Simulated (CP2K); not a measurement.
# C2H6Si (SMILES CC[SiH]) at 4 levels

We compute a comparison of 4 runs (B3LYP/6-31G*, AM1, PM3, PM6) of C2H6Si. 

The calculation is run with CP2K 2026.2.

2 further runs of the same task are left out: 2 set aside as unsound or not needed. Runs told in other sessions of the task aren't counted.

## (1) The structure to begin with

C2H6Si has 9 atoms, charge 0, and is taken as a singlet. SMILES: `CC[SiH]`. The C2–Si3 distance was set to 2.458 Å, away from the relaxed value.

Bond lengths: C1–C2 1.523 Å, C1–H4 1.094 Å, C1–H5 1.093 Å, C1–H6 1.092 Å, C2–H7 1.095 Å, C2–H8 1.111 Å, Si3–H9 1.532 Å. Angles: C1–C2–H7 111.7°, C1–C2–H8 109.8°, C2–C1–H4 112.0°, C2–C1–H5 111.1°, C2–C1–H6 111.0°, H7–C2–H8 104.1°, H4–C1–H5 107.1°, H4–C1–H6 108.1°, H5–C1–H6 107.3°. A long bond or contact: C2–Si3 2.458 Å.

## (2) A single-point energy at B3LYP/6-31G(d) (spherical functions) (run 1)

Input file molecule.xyz:

```xyz
9

C     -0.909087     0.434075    -1.029946
C      0.107913    -0.625325    -0.626146
Si     1.475100    -0.358700     1.398700
H     -1.524387     0.111575    -1.874946
H     -0.413487     1.361475    -1.327746
H     -1.573887     0.674775    -0.197746
H      0.735513    -0.926325    -1.471546
H     -0.418487    -1.559225    -0.333846
H      0.401100     0.410600     2.175300
```

Input file qs.inp:

```
&GLOBAL
    PROJECT qs
    RUN_TYPE ENERGY
    PRINT_LEVEL MEDIUM
&END

&FORCE_EVAL
    METHOD QS
    &DFT
        BASIS_SET_FILE_NAME ./6_31gs.basis
        POTENTIAL_FILE_NAME POTENTIAL
        # Quickstep
        &QS
            METHOD GAPW
            EPS_DEFAULT 1.0E-10
        &END
        &MGRID
            CUTOFF 280
            REL_CUTOFF 50
            NGRIDS 4
        &END
        # cluster boundary conditions
        &POISSON
            PERIODIC NONE
            POISSON_SOLVER MULTIPOLE
        &END
        &SCF
            SCF_GUESS ATOMIC
            EPS_SCF 1.0E-07
            MAX_SCF 80
            ADDED_MOS 10
            &DIAGONALIZATION
                ALGORITHM STANDARD
            &END
            &MIXING
                METHOD DIRECT_P_MIXING
                ALPHA 0.4
            &END
        &END
        # functional
        &XC
            &XC_FUNCTIONAL
                &HYB_GGA_XC_B3LYP
                &END
            &END
            &HF
                FRACTION 0.2
                &SCREENING
                    EPS_SCHWARZ 1.0E-10
                &END
                &MEMORY
                    MAX_MEMORY 1050
                &END
            &END
        &END
        # extra output
        &PRINT
            &MOMENTS
                PERIODIC F
                REFERENCE COM
                MAX_MOMENT 1
            &END
            &MO ON
                ENERGIES T
                OCCUPATION_NUMBERS T
                NDIGITS 6
                &EACH
                    QS_SCF 0
                &END
                ADD_LAST NUMERIC
            &END
            &LOWDIN ON
            &END
            &HIRSHFELD OFF
            &END
        &END
    &END
    # structure
    &SUBSYS
        &CELL
            ABC 10 9.9 11.1
            PERIODIC NONE
        &END
        &TOPOLOGY
            COORD_FILE_NAME molecule.xyz
            COORD_FILE_FORMAT XYZ
            &CENTER_COORDINATES
            &END
        &END
        &KIND C
            BASIS_SET 6-31Gs
            POTENTIAL ALL
            LEBEDEV_GRID 194
            RADIAL_GRID 100
        &END
        &KIND Si
            BASIS_SET 6-31Gs
            POTENTIAL ALL
            LEBEDEV_GRID 194
            RADIAL_GRID 100
        &END
        &KIND H
            BASIS_SET 6-31Gs
            POTENTIAL ALL
            LEBEDEV_GRID 194
            RADIAL_GRID 100
        &END
    &END
&END
```

Command:

```bash
$ OMP_NUM_THREADS=1 cp2k.psmp qs.inp > qs.out
```

Output:

```text
CP2K| version string:                                       CP2K version 2026.2
[...]
 GLOBAL| Method name                                                        CP2K
[...]
 GLOBAL| Run type                                                         ENERGY
[...]
 DFT| Spin restricted Kohn-Sham (RKS) calculation                            RKS
 DFT| Multiplicity                                                             1
[...]
 DFT| Charge                                                                   0
[...]
 FUNCTIONAL| HYB_GGA_XC_B3LYP:
[...]
 QS| Method:                                                                GAPW
[...]
 QS| Density cutoff [a.u.]:                                                140.0
[...]
 QS| Relative density cutoff [a.u.]:                                        25.0
[...]
                             - Atoms:                                          9
[...]
                             - Spherical basis functions:                     58
[...]
 Number of electrons:                                                         32
[...]
     1 P_Mix/Diag. 0.40E+00    7.4     0.45175800      -369.2948047520 -3.69E+02
[...]
    17 DIIS/Diag.  0.11E-06    5.0     0.00000004      -369.2089728059 -2.27E-13
  *** SCF run converged in    17 steps ***
[...]
  Overlap energy of the core charge distribution:               0.00000379405132
  Self energy of the core charge distribution:               -192.34874423604634
  Core Hamiltonian energy:                                   -173.69218225252899
  Hartree energy:                                              61.59621248934678
  Exchange-correlation energy:                                 -9.43857909043752
  Hartree-Fock Exchange energy:                                -6.54027925148167
[...]
  Dipole moment [Debye]
    X= -0.4111339E+00 Y=  0.1129777E+00 Z=  0.7944632E-02  Total=      0.4264483
 ENERGY| Total FORCE_EVAL ( QS ) energy [hartree]           -369.208972805920325
[...]
```

Run time: 90 s. Hardware: 1 thread of Intel Xeon Platinum 8259CL at 2.50GHz (Skylake/Cascade Lake), shared host; peak memory 0.68 GiB.

## (3) The energy at AM1 (run 2)

Input file molecule.inp:

```
&GLOBAL
   PROJECT molecule
   RUN_TYPE ENERGY
   PRINT_LEVEL MEDIUM
&END GLOBAL

&FORCE_EVAL
   METHOD Quickstep
   &DFT
      &QS
         METHOD AM1
         EPS_DEFAULT 1.0E-10
         &SE
            &COULOMB
               CUTOFF [angstrom] 50
               RC_RANGE [angstrom] 0
            &END COULOMB
            &EXCHANGE
               CUTOFF [angstrom] 50
               RC_RANGE [angstrom] 0
            &END EXCHANGE
         &END SE
      &END QS
      &POISSON
         PERIODIC NONE
         POISSON_SOLVER ANALYTIC
      &END POISSON
      &SCF
         SCF_GUESS ATOMIC
         EPS_SCF 1.0E-07
         MAX_SCF 100
         ADDED_MOS 2
         &DIAGONALIZATION
            ALGORITHM STANDARD
         &END DIAGONALIZATION
         &MIXING
            METHOD DIRECT_P_MIXING
            ALPHA 0.4
         &END MIXING
      &END SCF
      &PRINT
         &MOMENTS
            PERIODIC F
            REFERENCE COM
            MAX_MOMENT 1
         &END MOMENTS
         &MO ON
            ENERGIES T
            OCCUPATION_NUMBERS T
            NDIGITS 6
            &EACH
               QS_SCF 0
            &END EACH
            ADD_LAST NUMERIC
         &END MO
         &HIRSHFELD OFF
         &END HIRSHFELD
      &END PRINT
   &END DFT
   &SUBSYS
      &CELL
         ABC 13 12.9 14.1
         PERIODIC NONE
      &END CELL
      &COORD
         C      5.640306     6.982950     5.869877
         C      6.657306     5.923550     6.273677
         Si     8.024494     6.190175     8.298523
         H      5.025006     6.660450     5.024877
         H      6.135906     7.910350     5.572077
         H      4.975506     7.223650     6.702077
         H      7.284906     5.622550     5.428277
         H      6.130906     4.989650     6.565977
         H      6.950494     6.959475     9.075123
      &END COORD
   &END SUBSYS
&END FORCE_EVAL
```

Command:

```bash
$ OMP_NUM_THREADS=1 cp2k.psmp -i molecule.inp > molecule.out 2>&1
```

Output:

```text
CP2K| version string:                                       CP2K version 2026.2
[...]
 GLOBAL| Method name                                                        CP2K
[...]
 GLOBAL| Run type                                                         ENERGY
[...]
                             - Atoms:                                          9
[...]
                             - Spherical basis functions:                     18
[...]
 Number of electrons:                                                         18
[...]
     1 P_Mix/Diag. 0.40E+00    0.0     0.70895797       -10.7645337883 -1.08E+01
[...]
    23 DIIS/Diag.  0.32E-07    0.0     0.00000008       -15.3854692352 -3.55E-14
  *** SCF run converged in    23 steps ***
  Core-core repulsion energy [eV]:                            806.75646365847672
  Core Hamiltonian energy [eV]:                              -622.42704366006910
  Two-electron integral energy [eV]:                        -1205.97865834110303
  Electronic energy [eV]:                                   -1225.41637283062050
  Total energy [eV]:                                         -418.65990917214384
  Atomic reference energy [eV]:                               422.08924753922054
  Heat of formation [kcal/mol]:                                79.08242771142493
[...]
 SE_DIPOLE| Moment [Debye]          0.06518697      -0.25254409      -0.71028454
 SE_DIPOLE| Derivative [a.u.]       0.00000000       0.00000000       0.00000000
 ENERGY| Total FORCE_EVAL ( QS ) energy [hartree]            -15.385469235195554
[...]
```

Wall time 1.4 s (1 thread of Intel Xeon Platinum 8259CL at 2.50GHz (Skylake/Cascade Lake), shared host); peak memory 0.19 GiB.

Run 3 isn't shown in full; the table further down has it.

## (4) The energy at PM6 (run 4)

molecule.xyz is that of step 2.

Input file gas.inp:

```
&FORCE_EVAL
   METHOD Quickstep
   &DFT
      CHARGE 0
      MULTIPLICITY 1
      &QS
         METHOD PM6
         EPS_DEFAULT 1.0E-10
         &SE
            &COULOMB
               CUTOFF [angstrom] 50
               RC_RANGE [angstrom] 0
            &END COULOMB
            &EXCHANGE
               CUTOFF [angstrom] 50
               RC_RANGE [angstrom] 0
            &END EXCHANGE
         &END SE
      &END QS
      &POISSON
         PERIODIC NONE
         POISSON_SOLVER ANALYTIC
      &END POISSON
      &SCF
         SCF_GUESS ATOMIC
         EPS_SCF 1.0E-07
         MAX_SCF 50
         &OT ON
            MINIMIZER CG
            PRECONDITIONER FULL_ALL
         &END OT
         &OUTER_SCF
            EPS_SCF 1.0E-07
            MAX_SCF 10
         &END OUTER_SCF
      &END SCF
      &PRINT
         &MOMENTS
            PERIODIC F
            REFERENCE COM
            MAX_MOMENT 1
         &END MOMENTS
         &MO_CUBES
            NLUMO 5
            NHOMO -1
            WRITE_CUBE F
         &END MO_CUBES
         &HIRSHFELD OFF
         &END HIRSHFELD
      &END PRINT
   &END DFT
   &SUBSYS
      &CELL
         ABC [angstrom] 15 14.9 16.1
         PERIODIC NONE
      &END CELL
      &TOPOLOGY
         COORD_FILE_NAME molecule.xyz
         COORD_FILE_FORMAT XYZ
         &CENTER_COORDINATES
         &END CENTER_COORDINATES
      &END TOPOLOGY
   &END SUBSYS
&END FORCE_EVAL

&GLOBAL
   PROJECT_NAME gas
   RUN_TYPE ENERGY
   PRINT_LEVEL MEDIUM
&END GLOBAL
```

Command:

```bash
$ OMP_NUM_THREADS=1 cp2k.psmp -i gas.inp -o gas.out
```

Output:

```text
CP2K| version string:                                       CP2K version 2026.2
[...]
 GLOBAL| Method name                                                        CP2K
[...]
 GLOBAL| Run type                                                         ENERGY
[...]
                             - Atoms:                                          9
[...]
                             - Spherical basis functions:                     23
[...]
 Number of electrons:                                                         18
[...]
     1 OT CG       0.15E+00    0.0     0.32893673       -10.6519498673 -1.07E+01
[...]
    11 OT CG       0.45E+00    0.0     0.00000008       -14.5452410006 -3.89E-12
  *** SCF run converged in    11 steps ***
  Core-core repulsion energy [eV]:                            807.81548853938830
  Core Hamiltonian energy [eV]:                              -610.35977155055878
  Two-electron integral energy [eV]:                        -1186.50370628457563
  Electronic energy [eV]:                                   -1203.61162469284636
  Total energy [eV]:                                         -395.79613615345824
  Atomic reference energy [eV]:                               399.39053103922043
  Heat of formation [kcal/mol]:                                82.88872175710962
[...]
 SE_DIPOLE| Moment [Debye]          0.37916817      -0.21915978      -0.49321594
 SE_DIPOLE| Derivative [a.u.]       0.00000000       0.00000000       0.00000000
 *** WARNING in qs_scf_post_se.F:140 :: Printing of MO cube files not ***
 *** implemented for Semi-Empirical method.                           ***
 ENERGY| Total FORCE_EVAL ( QS ) energy [hartree]            -14.545241000600392
[...]
```

It took 3.3 s on 1 thread of Intel Xeon Platinum 8259CL at 2.50GHz (Skylake/Cascade Lake), shared host; peak memory 0.19 GiB.

## (5) Overview of the runs

```
run                               level  scheme  iteration cap  energy (Eh)  dipole moment (D)  HOMO energy (eV)  wall time
  1  B3LYP/6-31G* (spherical functions)    GAPW             80  -369.208973               0.43             -5.85       90 s
  2                                 AM1       –            100   -15.385469               0.76             -8.05      1.4 s
  3                                 PM3       –            150   -14.639409               0.72             -8.02      1.1 s
  4                                 PM6       –             50   -14.545241               0.66                 –      3.3 s
```

## (6) Results

```
                quantity          value
     run 4: total energy   -14.54524 Eh
    run 4: dipole moment         0.66 D
run 4: heat of formation  82.9 kcal/mol
```

**Reading.** The dipole moment (its size) runs from 0.43 D (B3LYP/6-31G*) to 0.76 D (AM1). The two ends differ in method and basis and Hamiltonian. Force-field and semi-empirical energies have zeros of their own, so their totals don't compare. All runs together took 96 s, the longest 90 s.
